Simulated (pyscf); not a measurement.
Elementary routes open to H₃Si–O–SiH₃ (SMILES [SiH3]O[SiH3]) + F–C•(F)–F (SMILES F[C](F)F) in the gas phase (doublet surface):
A. F–SiH₃ (SMILES F[SiH3]) + F–C•(F)–O–SiH₃ (SMILES F[C](F)O[SiH3]) (O–Si, C–F broken; F–Si, C–O formed)
B. F–C(F)(F)–SiH₂–O–SiH₃ (SMILES FC(F)(F)[SiH2]O[SiH3]) + H• (SMILES [H]) (H–Si broken; C–Si formed)

Optimised with ωB97X-D3(BJ)/def2-SVP in PySCF.

**Question.** Rank the routes by free-energy barrier at 900 K, lowest first, for ωB97M-D3(BJ)/def2-TZVP energies (ideal gas, 1 atm, RRHO with modes under 100 cm⁻¹ raised to 100, one conformer, R ln 2 for chiral ones without a mode under 150 cm⁻¹).

**Answer.** B (2.24 eV), A (4.20 eV)

Route B is the fastest of these, ahead of the next by 1.96 eV. The most stable products are those of A (ΔG = -0.31 eV), whose barrier is 1.96 eV higher: the kinetic and the thermodynamic product differ. At 298 K B is still the fastest. Only these routes are compared; each barrier is that of the saddle found, and lower ones may exist.
